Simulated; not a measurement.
**What each rung costs, and what it gives**

The pair of C$_{2}$H$_{4}$ (SMILES C=C, atoms 1–6) and Cl$_{2}$ (SMILES ClCl, atoms 7–8), both closed shells, in one local arrangement (a lower one may exist), relaxed at PBE0-D4/def2-TZVP:

```json
{"atom": "C1", "x (Å)": "0.4252", "y (Å)": "-0.4151", "z (Å)": "-0.9861"}
{"atom": "C2", "x (Å)": "-0.6569", "y (Å)": "0.3383", "z (Å)": "-0.8792"}
{"atom": "H3", "x (Å)": "1.1129", "y (Å)": "-0.5420", "z (Å)": "-0.1570"}
{"atom": "H4", "x (Å)": "0.6678", "y (Å)": "-0.9355", "z (Å)": "-1.9064"}
{"atom": "H5", "x (Å)": "-1.3457", "y (Å)": "0.4662", "z (Å)": "-1.7073"}
{"atom": "H6", "x (Å)": "-0.8980", "y (Å)": "0.8580", "z (Å)": "0.0417"}
{"atom": "Cl7", "x (Å)": "-0.2223", "y (Å)": "-0.6806", "z (Å)": "2.9521"}
{"atom": "Cl8", "x (Å)": "0.9171", "y (Å)": "0.9108", "z (Å)": "2.6424"}
```

Interaction energies are counterpoise-corrected; the time is that of the whole pair.

Computed with an electronic-structure code (basis: as named in each row); correlated methods freeze the cores. B3LYP uses VWN-RPA correlation. Extrapolation: Hartree–Fock as exp(−7.88 √X), correlation as X^−2.97.

Times are rough, for one single point on 4 threads of a shared host (AMD EPYC 9R45).

The estimate by CCSD(T) at an estimated basis limit (MP2 extrapolated from triple and quadruple zeta, plus CCSD(T) − MP2 in triple zeta) is -4.9 kJ/mol.

| method | basis | time (s) | interaction energy (kJ/mol) | method less estimate |
| --- | --- | --- | --- | --- |
| HF | STO-3G | under 1 | 2.6 | 7.5 |
| PBE-D4 | STO-3G | under 1 | -3.8 | 1.0 |
| SPW92 | def2-SVP | under 1 | -5.4 | -0.5 |
| B3LYP-D4 | 6-31G | under 1 | -3.6 | 1.3 |
| PBE-D4 | def2-SVP | under 1 | -4.6 | 0.3 |
| PBE0-D4 | def2-SVP | under 1 | -4.4 | 0.5 |
| CCSD(T) | def2-SVP | under 1 | 0.4 | 5.2 |
| PBE-D4 | def2-TZVPPD | under 1 | -5.4 | -0.5 |
| revPBE-D4 | def2-TZVPPD | 1 | -3.9 | 1.0 |
| BLYP-D4 | def2-TZVPPD | 1 | -4.0 | 0.9 |
| wB97M-V | def2-SVP | 1 | -3.7 | 1.2 |
| PBE0-D4 | def2-TZVPPD | 1 | -4.9 | 0.0 |
| B3LYP-D4 | def2-TZVPPD | 1 | -4.5 | 0.3 |
| HSE06-D4 | def2-TZVPPD | 1 | -4.9 | 0.0 |
| r2SCAN-D4 | def2-TZVPPD | 2 | -4.4 | 0.5 |
| B2PLYP | def2-TZVPPD | 2 | -0.5 | 4.4 |
| wB97X-V | def2-TZVPPD | 3 | -4.9 | 0.0 |
| B97M-V | def2-TZVPPD | 3 | -4.5 | 0.3 |
| wB97M-V | def2-TZVPPD | 3 | -4.6 | 0.3 |
| MP2 | def2-QZVPPD | 10 | -5.3 | -0.4 |
| CCSD(T) | def2-TZVPPD | 34 | -3.8 | 1.1 |

No T1 diagnostic of these runs exceeds 0.011.
